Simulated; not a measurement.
Molecule: C$_{3}$H$_{10}$NSi, charge 0, multiplicity 2. It need not be the lowest isomer of its formula. 
Structure (B3LYP-D3(BJ)/def2-TZVP minimum search):
```
Si
N 1 1.7402
H 2 1.0098 1 118.84
H 2 1.0098 3 109.64 1 -141.36
C 1 1.8526 2 113.53 3 -68.73
H 5 1.0861 1 123.15 2 88.00
H 5 1.0861 6 113.57 1 175.24
C 1 1.8717 2 106.67 3 51.02
H 8 1.0917 1 110.87 2 58.31
H 8 1.0921 9 108.32 1 -122.06
H 8 1.0932 9 107.86 10 -116.00
C 1 1.8718 2 106.63 3 171.51
H 12 1.0917 1 110.87 2 -58.19
H 12 1.0920 13 108.32 1 122.06
H 12 1.0932 13 107.86 14 116.00
```
Charge 0, spin multiplicity 2.


Wanted: enthalpy of formation at 298 K (from the atomisation energy, B3LYP-D3(BJ)/def2-TZVP harmonic zero-point and thermal terms from the program, and the atoms' enthalpies of formation in the G2/97 table, which holds older values for B and Si; no spin-orbit terms, and no core term in the frozen-core levels), in kJ/mol. Valence correlation only, unless marked. UHF or UKS for open shells. Spin-orbit coupling is left out. No relativistic terms. The coupled-cluster limit lacks core correlation, which all-electron functionals hold. Basis-set limits of correlation are two-point, X^-3; Hartree-Fock from the larger set.

| level | program | enthalpy of formation at 298 K (kJ/mol) |
|---|---|---|
| SVWN5/def2-TZVPD | unnamed code | -726.9 |
| revPBE/def2-TZVPD | unnamed code | 90.8 |
| r2SCAN-D3(BJ)/def2-TZVPD | unnamed code + dftd3 | -53.3 |
| B97M-V/def2-TZVPD | unnamed code | -46.7 |

Problem. What does CCSD(T)/CBS(cc-pV(T+d)Z,cc-pV(Q+d)Z) give?

Solution. -40.7 kJ/mol
